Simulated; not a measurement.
## NbCr: from a trial structure to a relaxed crystal

Level of theory: DFT PBE, scalar-relativistic, plane waves, PAW. Cutoff 420 eV, Γ-centred k mesh, Gaussian smearing, no spin polarisation in the final step.

NbCr was placed on the rock salt structure type (Fm-3m, No. 225), with Nb in place of Na, Cr in place of Cl, at a guessed volume.

```yaml
crystal:
  lattice:
    - [0.00000, 2.41056, 2.41056]
    - [2.41056, 0.00000, 2.41056]
    - [2.41056, 2.41056, 0.00000]
  atoms:
    - { symbol: Nb, position: [0.00000, 0.00000, 0.00000] }
    - { symbol: Cr, position: [0.50000, 0.50000, 0.50000] }
```

Steps on the 6×6×6 mesh (2 atoms). 3 of 4 steps are shown, and the free energy counts from the last. Trial steps that were taken back and renewals of the plane-wave basis can be among the rows.

```json
{"step": "1", "ΔF (meV/atom)": "193.1", "V (Å³/atom)": "14.01", "P (GPa)": "31.20"}
{"step": "2", "ΔF (meV/atom)": "1.5", "V (Å³/atom)": "16.18", "P (GPa)": "0.51"}
{"step": "4", "ΔF (meV/atom)": "0.0", "V (Å³/atom)": "16.22", "P (GPa)": "0.28"}
```

A final relaxation ran on a 18×18×18 mesh. The relaxed crystal, Fm-3m (No. 225):

```
Nb Cr
1.0
     0.00000    2.53685    2.53685
     2.53685    0.00000    2.53685
     2.53685    2.53685    0.00000
Nb Cr
1 1
Direct
  0.00000 0.00000 0.00000
  0.50000 0.50000 0.50000
```

* Volume per atom: 16.33 Å³
* Density: 7.37 g/cm³
* Energy over the elements: 0.95 eV/atom
* Gap on the 18×18×18 mesh: 0 eV (a metal)

Energies over the elements count from the elements' standard structures at the same level, with no empirical corrections.

The final run used a 18×18×18 mesh on its 2-atom cell and 0.10 eV smearing. For metals, differences of a few meV/atom aren't resolved.

A structure relaxed within its symmetry needn't be a true minimum.

Cost: 3 runs of about 0.33 core-minutes in all, on Intel Xeon 6975P-C (Granite Rapids) (shared hosts).